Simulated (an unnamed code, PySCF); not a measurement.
Species: C4H6 (charge 0, singlet). 
Structure (B3LYP-D3(BJ)/def2-TZVP (unnamed code) minimum search):
SMILES: C1CC=C1
```xyz
10

C     -0.0017    -0.6657     0.8139
C     -0.0072     0.6693     0.8108
C      0.0071    -0.7863    -0.6967
C      0.0006     0.7832    -0.7003
H     -0.0030    -1.4081     1.6015
H     -0.0146     1.4154     1.5951
H     -0.8760    -1.2487    -1.1428
H      0.8987    -1.2414    -1.1331
H      0.8885     1.2436    -1.1388
H     -0.8862     1.2362    -1.1485
```

Wanted: vertical ionisation energy (to the doublet state of charge +1; each state is the SCF solution reached for its spin), in eV. Correlated levels leave the core frozen unless marked. Open shells are spin-unrestricted. No spin-orbit coupling. Non-relativistic. 

```tsv
level	program	vertical ionisation energy (eV)
RI-HF/aug-cc-pVTZ	unnamed code	8.10
PBE/def2-TZVPD	unnamed code	9.44
r2SCAN/def2-TZVPD	unnamed code	9.34
B3LYP/def2-TZVPD	unnamed code	9.46
PBE0/def2-TZVPD	unnamed code	9.41
CAM-B3LYP/def2-TZVPD	unnamed code	9.48
wB97M-V/def2-TZVPD	unnamed code	9.46
wB97X-V/def2-TZVPD	unnamed code	9.46
B2PLYP/def2-TZVPD	unnamed code	9.52
MP2/aug-cc-pVDZ	unnamed code	9.76
RI-MP2/aug-cc-pVTZ	unnamed code	9.88
SCS-MP2/aug-cc-pVDZ	unnamed code	9.69
CCSD/aug-cc-pVDZ	unnamed code	9.51
CCSD(T)/aug-cc-pVDZ	unnamed code	9.62
```

For comparison, minus the highest occupied orbital energy (PySCF): 9.55 eV at HF/def2-TZVPD, 8.38 eV at M06-2X/def2-TZVPD, 6.23 eV at r2SCAN/def2-TZVPD.
